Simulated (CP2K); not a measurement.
# CH2BF (SMILES B[C]F) at PM3

What is the vertical ionisation energy of CH2BF at PM3? 

The results are computed with CP2K 2026.2.

2 further runs of the same task are left out: 1 that didn't finish, 1 set aside as unsound or not needed.

### Step 1. The structure to begin with

The species is CH2BF (5 atoms), meant as a triplet with charge 0. SMILES: `B[C]F`. Geometry: relaxed at GFN2-xTB.

Bond lengths: B1–C2 1.475 Å, C2–F3 1.312 Å, B1–H4 1.167 Å, B1–H5 1.176 Å. Angles: B1–C2–F3 134.8°, C2–B1–H4 120.2°, C2–B1–H5 118.7°, H4–B1–H5 121.1°.

### Step 2. Energy and forces at PM3

molecule.inp reads:

```
&GLOBAL
    PROJECT molecule
    RUN_TYPE ENERGY_FORCE
    PRINT_LEVEL MEDIUM
&END GLOBAL
&FORCE_EVAL
    METHOD QS
    &DFT
        MULTIPLICITY 3
        UKS T
        &QS
            METHOD PM3
            EPS_DEFAULT 1.0E-10
            &SE
                &COULOMB
                    CUTOFF [angstrom] 50
                    RC_RANGE [angstrom] 0
                &END COULOMB
                &EXCHANGE
                    CUTOFF [angstrom] 50
                    RC_RANGE [angstrom] 0
                &END EXCHANGE
            &END SE
        &END QS
        # no periodic images
        &POISSON
            PERIODIC NONE
            POISSON_SOLVER ANALYTIC
        &END POISSON
        &SCF
            SCF_GUESS ATOMIC
            EPS_SCF 1.0E-06
            MAX_SCF 80
            ADDED_MOS 4
            &DIAGONALIZATION
                ALGORITHM STANDARD
            &END DIAGONALIZATION
            &MIXING
                METHOD DIRECT_P_MIXING
                ALPHA 0.4
            &END MIXING
        &END SCF
        &PRINT
            &MOMENTS
                PERIODIC F
                REFERENCE COM
                MAX_MOMENT 1
            &END MOMENTS
            &MO ON
                ENERGIES T
                OCCUPATION_NUMBERS T
                NDIGITS 6
                &EACH
                    QS_SCF 0
                &END EACH
                ADD_LAST NUMERIC
            &END MO
            &HIRSHFELD OFF
            &END HIRSHFELD
        &END PRINT
    &END DFT
    &SUBSYS
        # box in angstrom
        &CELL
            ABC 12.8 11.8 11.8
            PERIODIC NONE
        &END CELL
        &COORD
            B     -0.505570    -0.250120    -0.120900
            C      0.899880     0.179790    -0.245440
            F      1.716060     0.896670     0.490070
            H     -0.994750    -0.904870    -0.953460
            H     -1.115610     0.078530     0.829720
        &END COORD
        &TOPOLOGY
            &CENTER_COORDINATES
            &END CENTER_COORDINATES
        &END TOPOLOGY
    &END SUBSYS
    # extra output
    &PRINT
        &FORCES ON
        &END FORCES
    &END PRINT
&END FORCE_EVAL
```

Launch:

```bash
$ OMP_NUM_THREADS=1 cp2k.psmp -i molecule.inp -o molecule.out
```

The log of the run:

```text
CP2K| version string:                                       CP2K version 2026.2
[...]
 GLOBAL| Method name                                                        CP2K
[...]
 GLOBAL| Run type                                                   ENERGY_FORCE
[...]
                             - Atoms:                                          5
[...]
                             - Spherical basis functions:                     14
[...]
 Number of electrons:                                                          9
[...]
     1 P_Mix/Diag. 0.40E+00    0.0     0.38120696       -20.7459444659 -2.07E+01
[...]
    18 DIIS/Diag.  0.17E-06    0.0     0.00000039       -23.6830516287 -6.51E-12
  *** SCF run converged in    18 steps ***
  Core-core repulsion energy [eV]:                            578.92124473198010
  Core Hamiltonian energy [eV]:                             -1061.06273176826789
  Two-electron integral energy [eV]:                         -324.61424345536841
  Electronic energy [eV]:                                   -1223.36985349595216
  Total energy [eV]:                                         -644.44860876397206
  Atomic reference energy [eV]:                               645.63642128972151
  Heat of formation [kcal/mol]:                                27.39160973560463
[...]
 SE_DIPOLE| Moment [Debye]          1.17995972       0.42120726       0.00243828
 SE_DIPOLE| Derivative [a.u.]       0.00000000       0.00000000       0.00000000
 ENERGY| Total FORCE_EVAL ( QS ) energy [hartree]            -23.683051628729409
 FORCES| Atomic forces [hartree/bohr]
 FORCES|   Atom     x               y               z               |f|
 FORCES|      1 -8.25009172E-03 -1.82842758E-03  2.08231001E-03   8.70305554E-03
 FORCES|      2  3.43596172E-02  2.47845667E-02  2.15560090E-02   4.75344041E-02
 FORCES|      3 -1.37842737E-02 -1.65150617E-02 -2.00217488E-02   2.93874784E-02
 FORCES|      4 -6.53877325E-03 -6.03182938E-03 -6.44512010E-03   1.09853582E-02
 FORCES|      5 -5.78647860E-03 -4.09248051E-04  2.82854988E-03   6.45379833E-03
 FORCES| Sum     8.32667268E-17  2.11636264E-16 -2.77555756E-17
 FORCES| Total atomic force                                       2.29114880E-16
[...]
```

Run time: 0.22 s. Hardware: 1 thread of Arm Neoverse V2, shared host.

### Step 3. The doublet cation, same level

calc.inp reads:

```
&GLOBAL
   PROJECT calc
   RUN_TYPE ENERGY_FORCE
   PRINT_LEVEL MEDIUM
&END

&FORCE_EVAL
   METHOD Quickstep
   &DFT
      CHARGE 1
      MULTIPLICITY 2
      SPIN_POLARIZED T
      &QS
         METHOD PM3
         EPS_DEFAULT 1.0E-10
         &SE
            &COULOMB
               CUTOFF [angstrom] 50
               RC_RANGE [angstrom] 0
            &END
            &EXCHANGE
               CUTOFF [angstrom] 50
               RC_RANGE [angstrom] 0
            &END
         &END
      &END
      &POISSON
         PERIODIC NONE
         POISSON_SOLVER ANALYTIC
      &END
      &SCF
         SCF_GUESS ATOMIC
         EPS_SCF 1.0E-06
         MAX_SCF 30
         &OT
            MINIMIZER DIIS
            PRECONDITIONER FULL_ALL
         &END
         &OUTER_SCF
            EPS_SCF 1.0E-06
            MAX_SCF 8
         &END
      &END
      &PRINT
         &MOMENTS
            PERIODIC F
            REFERENCE COM
            MAX_MOMENT 1
         &END
         &MO_CUBES
            NLUMO 3
            NHOMO -1
            WRITE_CUBE F
         &END
         &HIRSHFELD OFF
         &END
      &END
   &END
   &SUBSYS
      &CELL
         ABC 12.8 11.8 11.8
         PERIODIC NONE
      &END
      &COORD
         B     -0.505570    -0.250120    -0.120900
         C      0.899880     0.179790    -0.245440
         F      1.716060     0.896670     0.490070
         H     -0.994750    -0.904870    -0.953460
         H     -1.115610     0.078530     0.829720
      &END
      &TOPOLOGY
         &CENTER_COORDINATES
         &END
      &END
   &END
   &PRINT
      &FORCES ON
      &END
   &END
&END
```

Launch:

```bash
$ OMP_NUM_THREADS=1 cp2k.psmp -i calc.inp > calc.out 2>&1
```

The log of the run:

```text
CP2K| version string:                                       CP2K version 2026.2
[...]
 GLOBAL| Method name                                                        CP2K
[...]
 GLOBAL| Run type                                                   ENERGY_FORCE
[...]
                             - Atoms:                                          5
[...]
                             - Spherical basis functions:                     14
[...]
 Number of electrons:                                                          8
[...]
     1 OT DIIS     0.15E+00    0.0     0.20143942       -20.5996487172 -2.06E+01
[...]
    11 OT DIIS     0.15E+00    0.0     0.00000086       -23.3146890306 -5.24E-09
  *** SCF run converged in    11 steps ***
  Core-core repulsion energy [eV]:                            578.92124473198010
  Core Hamiltonian energy [eV]:                             -1021.26421171305071
  Two-electron integral energy [eV]:                         -384.16397145327880
  Electronic energy [eV]:                                   -1213.34619743969006
  Total energy [eV]:                                         -634.42495270770996
  Atomic reference energy [eV]:                               645.63642128972151
  Heat of formation [kcal/mol]:                               258.54262798559222
[...]
 SE_DIPOLE| Moment [Debye]          1.76427365       1.24630456       1.07963740
 SE_DIPOLE| Derivative [a.u.]       0.00000000       0.00000000       0.00000000
 *** WARNING in qs_scf_post_se.F:140 :: Printing of MO cube files not ***
 *** implemented for Semi-Empirical method.                           ***
 ENERGY| Total FORCE_EVAL ( QS ) energy [hartree]            -23.314689031100698
 FORCES| Atomic forces [hartree/bohr]
 FORCES|   Atom     x               y               z               |f|
 FORCES|      1 -5.94427744E-02 -1.85293714E-02  4.38363451E-03   6.24179244E-02
 FORCES|      2  1.24655754E-01  7.67516094E-02  5.65018519E-02   1.56915027E-01
 FORCES|      3 -5.23808562E-02 -5.15644692E-02 -5.72919753E-02   9.31934494E-02
 FORCES|      4 -7.48587414E-03 -5.88076990E-03 -5.78364257E-03   1.11387741E-02
 FORCES|      5 -5.34624914E-03 -7.76998830E-04  2.19013141E-03   5.82947533E-03
 FORCES| Sum     3.05311332E-16 -3.46944695E-18 -8.32667268E-17
 FORCES| Total atomic force                                       3.16481270E-16
[...]
```

Wall time 0.99 s (1 thread of Arm Neoverse V2, shared host).

### Step 4. Results

Level: PM3.

| quantity | value |
| --- | --- |
| triplet CH2BF: total energy | -23.68305 Eh |
| triplet CH2BF: dipole moment | 1.25 D |
| triplet CH2BF: HOMO energy (highest over α and β) | -10.26 eV |
| triplet CH2BF: LUMO energy (lowest over α and β) | -0.66 eV |
| triplet CH2BF: heat of formation at this unrelaxed shape | 27.4 kcal/mol |
| triplet CH2BF: largest force on an atom | 2.444 eV/Å |
| doublet cation: total energy | -23.31469 Eh |
| doublet cation: heat of formation at this unrelaxed shape | 258.5 kcal/mol |
| doublet cation: largest force on an atom | 8.069 eV/Å |
| vertical ionisation energy (to the doublet cation) | 10.024 eV |

**Reading.** Removing an electron at fixed nuclei costs 10.02 eV (231 kcal/mol). The largest force (triplet CH2BF) is 2.44 eV/Å: the shape isn't a stationary point for this species at this level.
